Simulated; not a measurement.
A nudged elastic band was laid between two geometries of BF₂H (4 atoms, charge 0, multiplicity 1).

Theory: RKS B3LYP-D4/def2-SVP.

```
movable images  : 9
climbing image  : yes
spring          : 5.0 eV/Å²
optimiser       : quadratic models (default)
start path      : through a guess of the saddle point
force threshold : 0.05 eV/Å
iteration limit : 60
end points      : relaxed
```

First end point:

```xyz
4
Properties=species:S:1:pos:R:3
B 0.279 0.000 0.201
H 0.217 0.000 1.400
F 1.440 0.000 -0.417
F -0.812 0.000 -0.535
```

Last end point:

```xyz
4
Properties=species:S:1:pos:R:3
B -0.620 0.000 -0.144
H 1.322 0.000 0.551
F 2.216 0.000 0.835
F -1.794 0.000 -0.592
```

(1) Which bonds break or form, and what moves?

(2) What energy profile does the band end with?

(3) What is the geometry of the highest image?

Answers

(1) Bonds broken: B1–H2, B1–F3. Bonds formed: H2–F3. BF2H becomes BF + FH.

(2) It converged. The highest image is number 4 of 0 to 10, 106.8 kcal/mol above the first end and 13.6 kcal/mol above the last; the last end lies 93.2 kcal/mol above the first. Neighbouring images differ by up to 1.9 eV, so the band resolves the path poorly. A vibrational analysis at the climbing image gives one clearly imaginary mode, 1228i cm⁻¹: a first-order saddle point. The orbitals stay closed-shell, which can raise the energy where a bond breaks towards radicals; this wasn't checked here.

```
image  path coordinate (Å)  energy (kcal/mol)  B1–H2 (Å)  B1–F3 (Å)  H2–F3 (Å)
    0                 0.00                0.0       1.20       1.32       2.19
    1                 0.29               10.4       1.19       1.32       1.92
    2                 0.58               43.3       1.19       1.41       1.63
    3                 0.88               88.0       1.24       1.61       1.38
    4                 1.17              106.8       1.38       1.84       1.14
    5                 1.50               98.3       1.69       2.17       0.97
    6                 1.83               94.3       1.98       2.51       0.94
    7                 2.15               93.7       2.05       2.71       0.94
    8                 2.48               93.5       2.05       2.84       0.94
    9                 2.81               93.3       2.06       2.94       0.94
   10                 3.14               93.2       2.06       3.00       0.94
```

(3) 
```xyz
4
Properties=species:S:1:pos:R:3:forces:R:3
B -0.328 0.000 0.342 0.00 0.00 0.01
H 0.871 0.000 1.026 0.00 0.00 -0.03
F 1.494 0.000 0.065 -0.01 0.00 0.02
F -0.913 0.000 -0.784 0.01 0.00 0.00
```

Run time: 87 s on 1 thread of Arm Neoverse V1, with other jobs on the host, peak memory 0.091 GiB.
